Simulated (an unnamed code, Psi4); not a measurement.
Species: CHF₃, net charge 0, singlet state. SMILES: C(F)(F)F
Geometry from a B3LYP-D3(BJ)/def2-TZVP (unnamed code) optimisation:
```xyz
5

C      0.0005     0.0013     0.3394
H      0.0023     0.0053     1.4297
F      0.0060     1.2554    -0.1331
F      1.0843    -0.6338    -0.1277
F     -1.0909    -0.6231    -0.1243
```

B3LYP/LANL2DZ beside other levels, property by property. Set-up: valence correlation only; 6-31G* and kin with 6d, 5d where marked; spin-orbit terms left out; atomisation electronic, to ground-state atoms; non-relativistic; 6-311+G** with 5d; open shells spin-unrestricted; LANL2DZ all-electron up to Ne; no dispersion term unless named. CBS marks a two-point X^-3 extrapolation of the correlation energy; Hartree-Fock from the larger set. [CCSD(T)-MP2]/basis is that difference in the basis named. First-principles rows: single points at B3LYP-D3(BJ) geometries (unnamed code), with unscaled harmonic terms from B3LYP/6-31G* at its own minima, enthalpies of formation by atomisation with measured atoms. Anions need diffuse functions, which STO-3G, LANL2DZ, def2-SVP, cc-pVDZ and Pople sets without + lack.

Measured values: Active Thermochemical Tables 1.112 (ions: stationary electron), as tabulated in the package chemicals; NIST CCCBDB, as tabulated in the package chemicals; they hold spin-orbit and core effects, anharmonicity. Coupled cluster (unnamed code) is a level with limits of its own, used here on species with T1 under 0.025 (0.045 for open shells) and stable references: (a) RI-MP2/CBS(aug-cc-pVTZ,aug-cc-pVQZ)+[CCSD(T)-MP2]/aug-cc-pVTZ; (b) CCSD(T)/CBS(cc-pVTZ,cc-pVQZ).

| property | B3LYP/LANL2DZ (unnamed code) | B3LYP/STO-3G (unnamed code) | B3LYP/6-311+G** (unnamed code) | wB97X-D/6-31G* (Psi4) | to compare with |
|---|---|---|---|---|---|
| C-F bond dissociation enthalpy at 298 K, to F[CH]F + F atom (kcal/mol) | 103.0 | 102.9 | 118.8 | 127.9 | 128.4 coupled cluster (a) |
| deprotonation enthalpy (C-H bond) at 298 K, to F[C-](F)F + H+ (kcal/mol) | 365.4 | 481.3 | 373.5 | 402.1 | 379.6 coupled cluster (a) |
| enthalpy of formation at 298 K (kcal/mol) | -104.1 | -170.7 | -152.8 | -170.1 | -166.3 measured |
| size of the dipole moment (D) | 2.06 | 0.77 | 1.76 | 1.51 | 1.65 measured |
| atomisation energy (kcal/mol) | 395.5 | 462.1 | 444.3 | 461.5 | 458.7 coupled cluster (b) |
| C-H bond dissociation enthalpy at 298 K, to F[C](F)F + H atom (kcal/mol) | 106.1 | 101.2 | 103.7 | 103.4 | 106.5 measured |

As the rows show:
- C-F bond dissociation enthalpy at 298 K, to F[CH]F + F atom: B3LYP/LANL2DZ lies 25.4 kcal/mol below coupled cluster.
- deprotonation enthalpy (C-H bond) at 298 K, to F[C-](F)F + H+: B3LYP/LANL2DZ lies 14.2 kcal/mol below coupled cluster.
- enthalpy of formation at 298 K: B3LYP/LANL2DZ lies 62.2 kcal/mol above the measured value.
- size of the dipole moment: B3LYP/LANL2DZ lies 0.41 D above the measured value.
- atomisation energy: B3LYP/LANL2DZ lies 63.2 kcal/mol below coupled cluster.
- C-H bond dissociation enthalpy at 298 K, to F[C](F)F + H atom: B3LYP/LANL2DZ lies 0.4 kcal/mol below the measured value.

The properties are those with a value to compare with, at most eight drawn at random. No case is left out for the size of its miss. Left out are saddle points of the reference geometry, anions that the best level run finds unbound, excited spin states, species near biochemistry, cases with under five habitual levels, runs that failed or whose electronic state is in doubt, and table entries that another table contradicts.
